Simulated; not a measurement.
`CC(N)=C=O` + H₂ → `NC=C=O` + CH₄ at 600 K and 1 bar (hydrogenolysis of a C–C bond).

Calculated with an electronic-structure code (gas phase, PBE0-D4/def2-TZVP geometries, no zero-point term in ΔE). CCSD(T)/CBS is the MP2 limit (def2-TZVPP, def2-QZVPP) plus CCSD(T) − MP2 in def2-TZVPP, frozen cores. This one scheme is used for every species. Each species was taken in one conformer, which may not be the lowest.

| species | CCSD(T)/CBS energy (Eh) | H − E (kJ/mol) | S (J/(mol·K)) |
| --- | --- | --- | --- |
| `CC(N)=C=O` | -246.98837 | 259.5 | 398.0 |
| H₂ | -1.17544 | 43.9 | 150.8 |
| `NC=C=O` | -207.72389 | 172.3 | 341.8 |
| CH₄ | -40.46206 | 140.4 | 215.7 |

H − E and S are ideal-gas, rigid-rotor, harmonic terms from PBE0-D4/def2-TZVP, for one conformer and one mirror image of each species. For small species the MP2-based limit differs from directly extrapolated CCSD(T) by up to some mEh (0.8 for H₂); such offsets cancel only in part. 1 Eh = 2625.50 kJ/mol, R = 8.31446 J/(mol·K).

By hand: ΔE, ΔH, ΔS and ΔG.

ΔE = (-207.72389) + (-40.46206) − (-246.98837) − (-1.17544) = -0.02214 Eh = -58.1 kJ/mol. Δ(H − E) = 172.3 + 140.4 − 259.5 − 43.9 = 9.3, so ΔH = -48.8 kJ/mol. ΔS = 341.8 + 215.7 − 398.0 − 150.8 = 8.7 J/(mol·K). ΔG = -48.8 − 600 × (8.7)/1000 = -54.0 kJ/mol.

By hand: the equilibrium constant, and the temperature at which ΔG would vanish if ΔH and ΔS stayed fixed.

log₁₀ K = −ΔG/(RT ln 10) = 4.7. ΔH and −TΔS have one sign here, so there is no such temperature.

The number of gas molecules stays the same, so ΔS is small and ΔH decides. A doubt of 5 kJ/mol in ΔE shifts log₁₀ K by 0.4 here. Other conformers and mirror images would add mixing entropy, several J/(mol·K) or more a flexible species. These are equilibria of isolated gas molecules and say nothing of rates. Largest T1 diagnostic: 0.015 (customary marks: 0.02 for closed shells, 0.045 for open ones).

ΔS is within the doubt of such terms, so its sign, and with it that verdict, could turn.

Wall-clock times of runs on species here (2 to 10 atoms): PBE0-D4/def2-TZVPP single point (4 runs), 0.05 to 3.8 s each; CCSD(T)/def2-QZVPP single point (2 runs), 0.15 to 4.8 s each; PBE0-D4/def2-TZVP relaxation (4 runs), 0.15 to 41 s each; CCSD(T)/def2-TZVPP single point (4 runs), 0.1 s to 3.3 min each; MP2/def2-QZVPP single point (2 runs), 8.5 to 33 s each; PBE0-D4/def2-TZVP vibrational analysis (4 runs), 0.15 s to 3.2 min each. They ran on 2 threads of Arm Neoverse V1 or Arm Neoverse V2 (where recorded). Some hosts were shared with other jobs. The program was a development build.
